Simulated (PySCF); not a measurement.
Compound: C5H10S.
Atom-mapped SMILES: `[CH3:1][CH2:2][CH2:3][C@@H:4]1[CH2:5][S:6]1`

NICS is the negative of the GIAO shielding at a point without a nucleus: at the ring centre (0) and 1 Å above and below it (1); zz is the component along the ring normal. Level: GIAO PBE0/pcSseg-1 (PySCF, non-relativistic, gas phase) on the GFN2-xTB geometry, one conformer.

Ring bond lengths (Å), with Mayer bond orders in brackets: C4–C5 1.481 (0.98), C5–S6 1.801 (0.95), S6–C4 1.810 (0.96).

Q: Give the NICS values of each ring in ppm.

A: 
```csv
ring,type,NICS(0),"NICS(1), two faces","NICS(1)zz, two faces",rms pucker (Å),"centre to ring atoms, mean (Å)"
C4–C5–S6,3-membered ring with S; formal bonds all single,-48.0,-8.8 / -8.4,-24.5 / -21.3,0.00,0.98
```

Q: What can be read from them?

A: 
- C4–C5–S6: mean NICS(1)zz -22.9 ppm, shielded. C4, C5 have four or more neighbours; no verdict on aromaticity is drawn. The two faces differ by 3.2 ppm, so no symmetry operation interchanges them. NICS(0) lies 39 ppm below the mean NICS(1).

Q: What is the mean of the two in-plane components of NICS at the second NICS(1) probe listed for ring C4–C5–S6, 1 Å off the ring?

A: The isotropic value is a third of the trace: (3 × -8.4 − (-21.3))/2 = -2.0 ppm.

Q: What are the shieldings of the ring atoms and their hydrogens in the same run (means over atoms taken as equivalent)?

A: 
```
  atoms                 environment  σ isotropic (ppm)  principal values of the symmetric part, first atom (ppm)
     C4  sp3 carbon bound to sulfur              147.9                                       107.4, 153.5, 182.8
     C5  sp3 carbon bound to sulfur              159.3                                       134.3, 162.1, 181.5
     S6              sulfide sulfur              714.8                                      271.9, 747.3, 1125.1
H on C4            methine hydrogen              29.05                                          22.2, 27.2, 37.7
H on C5          methylene hydrogen              29.70                                          24.1, 26.7, 38.3
H on C5          methylene hydrogen              29.31                                          23.1, 25.0, 39.7
```

Rough CPU time on one thread of a shared machine: about 50 s. This is the whole shielding run at PBE0/pcSseg-1, SCF included.

Shape of the structure used: `[CH3:1][CH2:2][CH2:3][C@@H:4]1[CH2:5][S:6]1`: C1–C2–C3–C4 -179°, C2–C3–C4–C5 154°.

The PBE0/pcSseg-1 NMR shielding run behind this (16 atoms in its input) took 70 s of wall time on one thread (processor not recorded).
